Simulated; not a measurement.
**Molecular dynamics of BFH4O**

Input:

```yaml
crystal:
  periodic: [false, false, false]
  atoms:
    - { symbol: B, position_ang: [-0.6869, -0.1147, -0.1229] }
    - { symbol: O, position_ang: [0.8266, 0.7197, -0.3666] }
    - { symbol: H, position_ang: [-1.1359, -0.4373, -1.1436] }
    - { symbol: H, position_ang: [-1.2827, 0.311, 0.7807] }
    - { symbol: H, position_ang: [1.0295, -0.4586, 0.0677] }
    - { symbol: F, position_ang: [0.3061, -1.3532, 0.4251] }
    - { symbol: H, position_ang: [0.9433, 1.3331, 0.3596] }
magnetization:
  spin_polarized: true
basis:
  gaussian: { orbitals: def2-SVP }
hamiltonian:
  xc: b3lyp
  dispersion: d4
md:
  timestep: 0.5
  n_steps: 150
  ensemble: nve
  temperature: 100.0
  initial_velocities: maxwell_boltzmann
  seed: 283529
```

Command:

```bash
$ dft run input.yaml --threads 1 --pin off --max-ram 2048MiB --backend cpu --events-out ev --progress --plain --runs-dir out
```

It starts from a rough guess of a transition structure, not a stationary point.

Output, in part (step lines, the closing report, with atoms numbered from 0):

```
md step     0: t =     0.00 fs  T =   100.0 K  F+E_penalty+E_count = -5501.40784884 eV  E_kin = 0.064630 eV  conserved = -5501.34321884 eV  (24 SCF iters)
md step     1: t =     0.50 fs  T =   105.2 K  F+E_penalty+E_count = -5501.41140893 eV  E_kin = 0.067977 eV  conserved = -5501.34343173 eV  (24 SCF iters)
md step     2: t =     1.00 fs  T =   121.9 K  F+E_penalty+E_count = -5501.42245380 eV  E_kin = 0.078783 eV  conserved = -5501.34367088 eV  (23 SCF iters)
md step     3: t =     1.50 fs  T =   144.5 K  F+E_penalty+E_count = -5501.43722747 eV  E_kin = 0.093371 eV  conserved = -5501.34385671 eV  (30 SCF iters)
md step     4: t =     2.00 fs  T =   168.4 K  F+E_penalty+E_count = -5501.45277045 eV  E_kin = 0.108828 eV  conserved = -5501.34394216 eV  (30 SCF iters)
md step     5: t =     2.50 fs  T =   191.5 K  F+E_penalty+E_count = -5501.46766994 eV  E_kin = 0.123747 eV  conserved = -5501.34392247 eV  (29 SCF iters)
[... lines left out ...]
Total energy: -5501.99948182 eV, -202.1947515677 hartree
Atom 0 at    -0.670909    -0.627111     0.014205 Å, force     0.223803     0.611215     0.539348 eV/Å
Atom 1 at     1.068537     1.365226    -0.540761 Å, force     1.299309    -2.078697    -1.536740 eV/Å
Atom 2 at    -0.847017    -0.453559    -1.153042 Å, force     0.209853    -0.806746    -0.476951 eV/Å
Atom 3 at    -1.198204     0.272371     0.662981 Å, force     0.284114    -0.791262     0.485034 eV/Å
Atom 4 at     1.721794     0.685166    -0.930684 Å, force    -1.497209     1.435084     0.407525 eV/Å
Atom 5 at     0.008717    -1.669184     0.555855 Å, force    -0.729015     1.203359    -0.632226 eV/Å
Atom 6 at     1.471080     1.449173     0.314676 Å, force     0.209146     0.427048     1.214011 eV/Å
Dipole moment:     0.391196     0.040620     0.061431 e Å
```

The steps, from the saved trajectory:

```csv
time (fs),T (K),potential energy less start (eV),conserved less start (meV/atom)
0.0,100,0.000,0.00
2.5,191,-0.060,-0.10
5.0,348,-0.160,-0.06
7.5,597,-0.323,-0.21
10.0,914,-0.527,-0.23
12.5,1026,-0.600,-0.15
15.0,1120,-0.660,-0.08
17.5,1345,-0.809,-0.61
20.0,1156,-0.686,-0.47
22.5,806,-0.457,-0.04
25.0,886,-0.509,-0.16
27.5,1118,-0.658,0.09
30.0,1512,-0.917,-0.72
32.5,1074,-0.628,0.13
35.0,1333,-0.802,-0.75
37.5,1106,-0.652,-0.16
40.0,1130,-0.667,-0.12
42.5,1183,-0.701,-0.20
45.0,1090,-0.639,0.01
47.5,1454,-0.881,-0.74
50.0,1204,-0.714,-0.03
52.5,1250,-0.748,-0.63
55.0,922,-0.531,-0.04
57.5,884,-0.508,-0.16
60.0,936,-0.541,-0.05
62.5,1208,-0.720,-0.47
65.0,1154,-0.686,-0.62
67.5,831,-0.473,-0.07
70.0,811,-0.463,-0.49
72.5,605,-0.325,0.16
75.0,1011,-0.591,-0.39
```

All steps were run. The conserved energy stayed within 0.84 meV per atom of its start (net change -0.39 meV per atom), so the integration is sound. The system heated up, since it started high on the potential surface and ran downhill. A run of 0.075 ps of so small a system gives no equilibrium averages. The orbitals stay closed-shell, which can raise the energy where a bond breaks towards radicals; this wasn't checked here.

The step under study would form B1–F6, O2–H5 and break B1–O2, H5–F6. These pairs go: B1–F6 1.68 → 1.36 Å, O2–H5 1.27 → 1.02 Å, B1–O2 1.75 → 2.70 Å, H5–F6 1.20 → 3.27 Å. In the last frame they stand as after the step (other bonds may differ from the relaxed reactants and products). It ends as BFH2 + H2O. Pairs count as bonded within 1.25 times the sum of covalent radii (0.12 Å more for H–H).

Last frame:

```xyz
7
Properties=species:S:1:pos:R:3
B -0.671 -0.627 0.014
O 1.069 1.365 -0.541
H -0.847 -0.454 -1.153
H -1.198 0.272 0.663
H 1.722 0.685 -0.931
F 0.009 -1.669 0.556
H 1.471 1.449 0.315
```

Run time: 6.5 min on 1 thread of Arm Neoverse V1 (shared host), peak memory 0.13 GiB.
